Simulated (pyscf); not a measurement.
Structures and frequencies: ωB97X-D3(BJ)/def2-SVP in PySCF.

**Question.** Estimate the classical barrier height and the reaction energy of HO–SiH₃ + HO–Ga(Cl)–Cl → HO–SiH₂–O–Ga(Cl)–Cl + H₂ at ωB97X-D3(BJ)/def2-TZVP. The step runs on the singlet surface, breaks H–O, Ga–O, H–Si and forms Ga–O, H–H, O–Si; take the separated reactants as zero.

**Answer.** ΔE‡ = 3.6 kcal/mol, ΔE = -32.7 kcal/mol. ωB97M-D3(BJ)/def2-TZVP gives 7.1 kcal/mol and -28.5 kcal/mol. Zero-point energy shifts the barrier by -0.7 kcal/mol. It is a multi-bond step, with an imaginary mode of 1566i cm⁻¹. On the reactant side the descent ends in an adduct with a Ga–O contact, 23.1 kcal/mol under the separated species and 26.7 kcal/mol under the saddle at ωB97X-D3(BJ)/def2-TZVP. On the product side the descent ends in H₂ beside the ring-closed product, 1.2 kcal/mol under the separated species and 37.5 kcal/mol under the saddle at ωB97X-D3(BJ)/def2-TZVP. What is counted as formed (Ga–O) is already present as a longer contact in the reactant adduct; forming that adduct is a step of its own. What is counted as broken (Ga–O) persists as a longer contact inside the product, which keeps it once H₂ has left. At the saddle there is also a short H–Si contact that neither side keeps. HO–SiH₂–O–Ga(Cl)–Cl is closed to a four-membered ring by a dative Ga–O contact from its OH group, which also brings Ga and Si close across the ring. One saddle was located; it need not be the lowest between these sides. Elements up to Kr have no core potential and no relativistic terms here.
